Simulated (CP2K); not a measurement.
# CH8Si2 (SMILES [SiH3]C[SiH3]) at revPBE-D3(BJ)/TZV2P-MOLOPT-PBE-GTH (core potential)

Aim: the energy change on altering one bond length of CH8Si2 at revPBE-D3(BJ)/TZV2P-MOLOPT-PBE-GTH (core potential), from 2 runs. 

The calculation is run with CP2K 2026.2.

## Step 1: The molecule

CH8Si2: 11 atoms, total charge 0, spin state singlet. SMILES: `[SiH3]C[SiH3]`. The shape is that of a PBE0-D4/def2-TZVP optimisation.

Bond lengths: Si1–C2 1.872 Å, C2–Si3 1.872 Å, Si1–H4 1.488 Å, Si1–H5 1.487 Å, Si1–H6 1.487 Å, C2–H7 1.095 Å, C2–H8 1.095 Å, Si3–H9 1.487 Å, Si3–H10 1.487 Å, Si3–H11 1.488 Å. Some angles: Si1–C2–Si3 114.4°, Si1–C2–H7 108.8°, Si1–C2–H8 108.8°, Si3–C2–H7 108.8°, Si3–C2–H8 108.8°, C2–Si1–H4 111.1°, C2–Si1–H5 110.2°, C2–Si1–H6 110.2°, C2–Si3–H9 110.2°, C2–Si3–H10 110.2°.

## Step 2: The energy at revPBE-D3(BJ)/TZV2P-MOLOPT-PBE-GTH (core potential)

The input, molecule.inp:

```
&FORCE_EVAL
  METHOD QS
  &DFT
    BASIS_SET_FILE_NAME BASIS_MOLOPT_UZH
    POTENTIAL_FILE_NAME POTENTIAL_UZH
    CHARGE 0
    MULTIPLICITY 1
    # Quickstep
    &QS
      METHOD GPW
      EPS_DEFAULT 1.0E-10
    &END QS
    &MGRID
      CUTOFF 400
      REL_CUTOFF 50
      NGRIDS 4
    &END MGRID
    &POISSON
      PERIODIC NONE
      POISSON_SOLVER MULTIPOLE
    &END POISSON
    # SCF settings
    &SCF
      SCF_GUESS ATOMIC
      EPS_SCF 1.0E-06
      MAX_SCF 150
      ADDED_MOS 3
      &DIAGONALIZATION
        ALGORITHM STANDARD
      &END DIAGONALIZATION
      &MIXING
        METHOD PULAY_MIXING
        ALPHA 0.2
        NBUFFER 8
      &END MIXING
    &END SCF
    # functional
    &XC
      &XC_FUNCTIONAL
        &PBE
          PARAMETRIZATION REVPBE
        &END PBE
      &END XC_FUNCTIONAL
      &VDW_POTENTIAL
        POTENTIAL_TYPE PAIR_POTENTIAL
        &PAIR_POTENTIAL
          TYPE DFTD3(BJ)
          PARAMETER_FILE_NAME dftd3.dat
          REFERENCE_FUNCTIONAL revPBE
          R_CUTOFF 15
        &END PAIR_POTENTIAL
      &END VDW_POTENTIAL
    &END XC
    &PRINT
      &MOMENTS
        PERIODIC F
        REFERENCE COM
        MAX_MOMENT 1
      &END MOMENTS
      &MO ON
        ENERGIES T
        OCCUPATION_NUMBERS T
        NDIGITS 6
        &EACH
          QS_SCF 0
        &END EACH
        ADD_LAST NUMERIC
      &END MO
      &HIRSHFELD OFF
      &END HIRSHFELD
    &END PRINT
  &END DFT
  &SUBSYS
    # vacuum box
    &CELL
      ABC [angstrom] 11.7 11.1 10.4
      PERIODIC NONE
    &END CELL
    &COORD
      Si    -1.158980     1.034720    -0.344660
      C     -0.286340    -0.621440    -0.365590
      Si     1.335180    -0.652340     0.569590
      H     -2.435800     0.976800    -1.106490
      H     -0.293510     2.078920    -0.955560
      H     -1.463790     1.436810     1.054620
      H     -0.954100    -1.377620     0.060730
      H     -0.099440    -0.908830    -1.405770
      H      1.110650    -0.304370     1.998260
      H      2.282060     0.336720    -0.011600
      H      1.964060    -1.999380     0.506460
    &END COORD
    &TOPOLOGY
      &CENTER_COORDINATES
      &END CENTER_COORDINATES
    &END TOPOLOGY
    &KIND Si
      BASIS_SET TZV2P-MOLOPT-PBE-GTH-q4
      POTENTIAL GTH-PBE-q4
    &END KIND
    &KIND C
      BASIS_SET TZV2P-MOLOPT-PBE-GTH-q4
      POTENTIAL GTH-PBE-q4
    &END KIND
    &KIND H
      BASIS_SET TZV2P-MOLOPT-PBE-GTH-q1
      POTENTIAL GTH-PBE-q1
    &END KIND
  &END SUBSYS
&END FORCE_EVAL

&GLOBAL
  PROJECT_NAME molecule
  RUN_TYPE ENERGY
  PRINT_LEVEL MEDIUM
&END GLOBAL
```

Command:

```sh
$ OMP_NUM_THREADS=1 cp2k.psmp -i molecule.inp -o molecule.out
```

The program printed:

```text
CP2K| version string:                                       CP2K version 2026.2
[...]
 GLOBAL| Method name                                                        CP2K
[...]
 GLOBAL| Run type                                                         ENERGY
[...]
 DFT| Spin restricted Kohn-Sham (RKS) calculation                            RKS
 DFT| Multiplicity                                                             1
[...]
 DFT| Charge                                                                   0
[...]
 FUNCTIONAL| PBE:
[...]
 QS| Method:                                                                 GPW
[...]
 QS| Density cutoff [a.u.]:                                                200.0
[...]
 QS| Relative density cutoff [a.u.]:                                        25.0
[...]
                             - Atoms:                                         11
[...]
                             - Spherical basis functions:                    199
[...]
 Number of electrons:                                                         20
[...]
     1 NoMix/Diag. 0.20E+00    5.2     0.78014753       -17.6764929439 -1.77E+01
[...]
    18 Pulay/Diag. 0.20E+00    5.5     0.00000061       -18.3309012253  4.92E-07
  *** SCF run converged in    18 steps ***
[...]
  Overlap energy of the core charge distribution:               0.00000061273351
  Self energy of the core charge distribution:                -45.09893636005977
  Core Hamiltonian energy:                                     12.54045831355841
  Hartree energy:                                              21.28664559261582
  Exchange-correlation energy:                                 -7.03872345132535
  Dispersion energy:                                           -0.02034593280215
  Total energy:                                               -18.33090122527953
[...]
                     Mulliken Population Analysis
 #  Atom  Element  Kind  Atomic population                           Net charge
       1     Si       1          3.640434                              0.359566
       2     C        2          4.096758                             -0.096758
       3     Si       1          3.640427                              0.359573
       4     H        3          1.097568                             -0.097568
       5     H        3          1.097538                             -0.097538
       6     H        3          1.097380                             -0.097380
       7     H        3          1.018684                             -0.018684
       8     H        3          1.018921                             -0.018921
       9     H        3          1.097334                             -0.097334
      10     H        3          1.097547                             -0.097547
      11     H        3          1.097410                             -0.097410
 # Total charge                             20.000000                  0.000000
[...]
  Dipole moment [Debye]
    X= -0.3383995E+00 Y= -0.7374161E+00 Z= -0.4286858E+00  Total=      0.9176428
 ENERGY| Total FORCE_EVAL ( QS ) energy [hartree]            -18.330901225279526
[...]
```

Wall time 2 min (1 thread of Intel Xeon at 2.70GHz, shared host); peak memory 1.7 GiB.

## Step 3: The distorted shape at the same level

The input, qs.inp:

```
&GLOBAL
   PROJECT qs
   RUN_TYPE ENERGY
   PRINT_LEVEL MEDIUM
&END GLOBAL
&FORCE_EVAL
   METHOD Quickstep
   &DFT
      BASIS_SET_FILE_NAME BASIS_MOLOPT_UZH
      POTENTIAL_FILE_NAME POTENTIAL_UZH
      &QS
         METHOD GPW
         EPS_DEFAULT 1.0E-10
      &END QS
      # plane-wave cutoff in Ry
      &MGRID
         CUTOFF 400
         REL_CUTOFF 50
         NGRIDS 4
      &END MGRID
      &POISSON
         PERIODIC NONE
         POISSON_SOLVER MULTIPOLE
      &END POISSON
      &SCF
         SCF_GUESS ATOMIC
         EPS_SCF 1.0E-06
         MAX_SCF 80
         ADDED_MOS 5
         &DIAGONALIZATION
            ALGORITHM STANDARD
         &END DIAGONALIZATION
         &MIXING
            METHOD BROYDEN_MIXING
            ALPHA 0.2
            NBUFFER 8
         &END MIXING
      &END SCF
      &XC
         &XC_FUNCTIONAL
            &PBE
               PARAMETRIZATION REVPBE
            &END PBE
         &END XC_FUNCTIONAL
         &VDW_POTENTIAL
            POTENTIAL_TYPE PAIR_POTENTIAL
            &PAIR_POTENTIAL
               TYPE DFTD3(BJ)
               PARAMETER_FILE_NAME dftd3.dat
               REFERENCE_FUNCTIONAL revPBE
               R_CUTOFF 15
            &END PAIR_POTENTIAL
         &END VDW_POTENTIAL
      &END XC
      &PRINT
         &MOMENTS
            PERIODIC F
            REFERENCE COM
            MAX_MOMENT 1
         &END MOMENTS
         &MO ON
            ENERGIES T
            OCCUPATION_NUMBERS T
            NDIGITS 6
            &EACH
               QS_SCF 0
            &END EACH
            ADD_LAST NUMERIC
         &END MO
         &HIRSHFELD OFF
         &END HIRSHFELD
      &END PRINT
   &END DFT
   # structure
   &SUBSYS
      &CELL
         ABC 11.7 11.1 11.1
         PERIODIC NONE
      &END CELL
      &COORD
         SCALED T
         Si   0.40751197   0.58963514   0.40913189
         C    0.48209658   0.44043153   0.40724631
         Si   0.62068803   0.43764775   0.49149676
         H    0.29838205   0.58441712   0.34049856
         H    0.48148376   0.68370721   0.35409586
         H    0.35019786   0.66932775   0.68646360
         H    0.42502308   0.37230721   0.44565351
         H    0.49807094   0.41454054   0.31353640
         H    0.60149744   0.46899640   0.62020577
         H    0.70161795   0.52675225   0.43913730
         H    0.67443846   0.31629279   0.48580937
      &END COORD
      &KIND Si
         BASIS_SET TZV2P-MOLOPT-PBE-GTH-q4
         POTENTIAL GTH-PBE-q4
      &END KIND
      &KIND C
         BASIS_SET TZV2P-MOLOPT-PBE-GTH-q4
         POTENTIAL GTH-PBE-q4
      &END KIND
      &KIND H
         BASIS_SET TZV2P-MOLOPT-PBE-GTH-q1
         POTENTIAL GTH-PBE-q1
      &END KIND
   &END SUBSYS
&END FORCE_EVAL
```

Command:

```sh
$ OMP_NUM_THREADS=1 cp2k.psmp -i qs.inp -o qs.out
```

The program printed:

```text
CP2K| version string:                                       CP2K version 2026.2
[...]
 GLOBAL| Method name                                                        CP2K
[...]
 GLOBAL| Run type                                                         ENERGY
[...]
 GENERATE| WARNING:: No connections detected for Hydrogen - Atom Nr:         6 !
 GENERATE|  Preliminary Number of Bonds generated:                             0
 GENERATE|  Achieved consistency in connectivity generation.
[...]
 DFT| Spin restricted Kohn-Sham (RKS) calculation                            RKS
 DFT| Multiplicity                                                             1
[...]
 DFT| Charge                                                                   0
[...]
 FUNCTIONAL| PBE:
[...]
 QS| Method:                                                                 GPW
[...]
 QS| Density cutoff [a.u.]:                                                200.0
[...]
 QS| Relative density cutoff [a.u.]:                                        25.0
[...]
                             - Atoms:                                         11
[...]
                             - Spherical basis functions:                    199
[...]
 Number of electrons:                                                         20
[...]
     1 NoMix/Diag. 0.20E+00    5.5     0.77301946       -17.5922553766 -1.76E+01
[...]
    28 Broy./Diag. 0.20E+00    8.2     0.00000055       -18.1808047561 -1.36E-06
  *** SCF run converged in    28 steps ***
[...]
  Overlap energy of the core charge distribution:               0.00000060400494
  Self energy of the core charge distribution:                -45.09893636005977
  Core Hamiltonian energy:                                     12.30705256715740
  Hartree energy:                                              21.51266006569352
  Exchange-correlation energy:                                 -6.88090036370748
  Dispersion energy:                                           -0.02068126920526
  Total energy:                                               -18.18080475611665
[...]
                     Mulliken Population Analysis
 #  Atom  Element  Kind  Atomic population                           Net charge
       1     Si       1          3.716547                              0.283453
       2     C        2          4.090856                             -0.090856
       3     Si       1          3.629134                              0.370866
       4     H        3          1.069008                             -0.069008
       5     H        3          1.069422                             -0.069422
       6     H        3          1.133039                             -0.133039
       7     H        3          1.006561                             -0.006561
       8     H        3          1.008480                             -0.008480
       9     H        3          1.086517                             -0.086517
      10     H        3          1.095527                             -0.095527
      11     H        3          1.094910                             -0.094910
 # Total charge                             20.000000                  0.000000
[...]
  Dipole moment [Debye]
    X=  0.4535567E+00 Y= -0.1681953E+01 Z= -0.2619654E+01  Total=      3.1459920
 ENERGY| Total FORCE_EVAL ( QS ) energy [hartree]            -18.180804756116647
[...]
```

Run time: 4.2 min. Hardware: 1 thread of Intel Xeon at 2.70GHz, shared host; peak memory 1.9 GiB.

## Step 4: Results

Level: revPBE-D3(BJ)/TZV2P-MOLOPT-PBE-GTH (core potential).

| quantity | value |
| --- | --- |
| first shape: total energy | -18.33090 Eh |
| first shape: dipole moment | 0.92 D |
| first shape: HOMO energy | -7.51 eV |
| first shape: LUMO energy | -0.42 eV |
| first shape: HOMO–LUMO gap | 7.10 eV |
| first shape: dispersion energy | -53.42 kJ/mol |
| distorted shape: total energy | -18.18080 Eh |
| distorted shape: dipole moment | 3.15 D |
| distorted shape: HOMO energy | -5.54 eV |
| distorted shape: LUMO energy | -4.13 eV |
| distorted shape: HOMO–LUMO gap | 1.41 eV |
| distorted shape: dispersion energy | -54.30 kJ/mol |
| energy change with the Si1–H6 bond stretched from 1.487 to 3.272 Å | 4.084 eV |

**Reading.** One bond (distorted shape) is far stretched, which a spin-restricted single reference describes badly; a broken-symmetry solution may lie lower. With the Si1–H6 bond stretched from 1.487 to 3.272 Å the energy rises by 4.08 eV (94 kcal/mol). The first shape isn't relaxed at this level, so the change isn't measured from a minimum. A restricted reference can't describe the breaking bond well at this length.
